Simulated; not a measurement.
Gas-phase reaction in SMILES: CCl (CH3Cl) [chloromethane] → CCl (CH3Cl) as doublet, charge +1 + e-

Wanted: adiabatic ionisation energy (electronic), in eV. Set-up: valence correlation only; open shells spin-unrestricted; dispersion terms only where a functional's name holds one; 6-311+G** with 5d, 6d on Na to Ar; no spin-orbit coupling; non-relativistic. Basis-set limits of correlation are two-point, X^-3; Hartree-Fock from the larger set. The bracket is a focal-point correction in the basis named. First-principles rows: single points at B3LYP-D3(BJ) geometries.

```
species                            coefficient  E at B3LYP/6-311+G**, Eh  E at wB97M-V/def2-TZVPD, Eh
---------------------------------  -----------  ---------------------------------  ------------------------------------
CCl (CH3Cl)                                 -1                         -500.15234                            -500.08564
CCl (CH3Cl) as doublet, charge +1           +1                         -499.73801                            -499.67244
```

Coupled cluster is a level with limits of its own, used here on species with T1 under 0.025 (0.045 for open shells) and stable references: RI-MP2/CBS(aug-cc-pV(T+d)Z,aug-cc-pV(Q+d)Z)+[CCSD(T)-MP2]/aug-cc-pV(T+d)Z. Value to compare with, RI-MP2/CBS(aug-cc-pV(T+d)Z,aug-cc-pV(Q+d)Z)+[CCSD(T)-MP2]/aug-cc-pV(T+d)Z: 11.43 eV. 1 Eh = 27.2114 eV.

**Question.** Work the quantity out at each level, and compare with RI-MP2/CBS(aug-cc-pV(T+d)Z,aug-cc-pV(Q+d)Z)+[CCSD(T)-MP2]/aug-cc-pV(T+d)Z.

**Answer.** 
- B3LYP/6-311+G**: the sum of coefficient times E is 0.41433 Eh, or 11.274 eV. Result: 11.27 eV. Its difference against RI-MP2/CBS(aug-cc-pV(T+d)Z,aug-cc-pV(Q+d)Z)+[CCSD(T)-MP2]/aug-cc-pV(T+d)Z is -0.16 eV.
- wB97M-V/def2-TZVPD: the sum of coefficient times E is 0.41320 Eh, or 11.244 eV. Result: 11.24 eV. Its difference against RI-MP2/CBS(aug-cc-pV(T+d)Z,aug-cc-pV(Q+d)Z)+[CCSD(T)-MP2]/aug-cc-pV(T+d)Z is -0.19 eV.
